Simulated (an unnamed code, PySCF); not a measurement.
Species: C5H3O2 (charge 0, doublet). It need not be the lowest isomer of its formula. 
Structure (B3LYP-D3(BJ)/def2-TZVP (unnamed code) minimum search):
SMILES: c1cc([C]=O)oc1
```xyz
10

C     -1.9556     0.2534     0.2470
C     -1.4525    -1.0136     0.2931
O     -0.1206    -1.0167     0.1094
C      0.2614     0.3004    -0.0635
C     -0.8449     1.1028     0.0161
C      1.6351     0.6409    -0.2843
O      2.6056    -0.0382    -0.3564
H     -2.9873     0.5366     0.3637
H     -1.9126    -1.9754     0.4444
H     -0.8413     2.1750    -0.0822
```
Charge 0, spin multiplicity 2.
Markedly spin-contaminated UHF reference, which strains HF, MP2 and, less, CCSD(T): O=[C]c1ccco1.

Property: enthalpy of formation at 298 K (from the atomisation energy, B3LYP-D3(BJ)/def2-TZVP harmonic zero-point and thermal terms from PySCF, and the atoms' enthalpies of formation in the G2/97 table; no spin-orbit terms, and no core term in the frozen-core levels), in kcal/mol. Correlated levels leave the core frozen unless marked. Open shells are spin-unrestricted. Spin-orbit coupling is left out. Non-relativistic. The coupled-cluster limit lacks core correlation, which all-electron functionals hold. Basis-set limits of correlation are two-point, X^-3; Hartree-Fock from the larger set. The bracket is a focal-point correction in the basis named.

| level | program | enthalpy of formation at 298 K (kcal/mol) |
|---|---|---|
| HF-D4/def2-TZVPD | PySCF + dftd4 | 342.0 |
| PBE/def2-TZVPD | unnamed code | -58.9 |
| PBE-D3(BJ)/def2-TZVPD | unnamed code + dftd3 | -64.2 |
| PBE-D4/def2-TZVPD | unnamed code + dftd4 | -64.4 |
| B3LYP-D4/def2-TZVPD | unnamed code + dftd4 | -0.4 |
| PBE0/STO-3G | unnamed code | -121.2 |
| PBE0/6-31G* | unnamed code | -16.6 |
| BHLYP-D4/def2-TZVPD | unnamed code + dftd4 | 59.0 |
| M06-2X/def2-TZVPD | PySCF | -1.0 |
| HSE06-D4/def2-TZVPD | unnamed code + dftd4 | -22.6 |
| LC-wPBE-D3(BJ)/def2-TZVPD | unnamed code + dftd3 | -12.7 |
| LC-wPBE-D4/def2-TZVPD | unnamed code + dftd4 | -13.9 |
| B2GP-PLYP-D3(BJ)/def2-TZVPD | unnamed code + dftd3 | 10.6 |
| PBE-QIDH/def2-TZVPD | unnamed code | 0.2 |
| RPA@PBE/cc-pVQZ | unnamed code | 86.4 |
| MP2/6-31G | unnamed code | 181.0 |
| MP2/cc-pVDZ | unnamed code | 62.5 |
| MP2/cc-pVTZ | unnamed code | 1.7 |
| RI-MP2/cc-pVTZ | unnamed code | 1.9 |
| SCS-MP2/cc-pVDZ | unnamed code | 90.7 |
| RI-MP2/CBS(cc-pVTZ,cc-pVQZ)+[CCSD(T)-MP2]/cc-pVTZ | unnamed code | 7.6 |
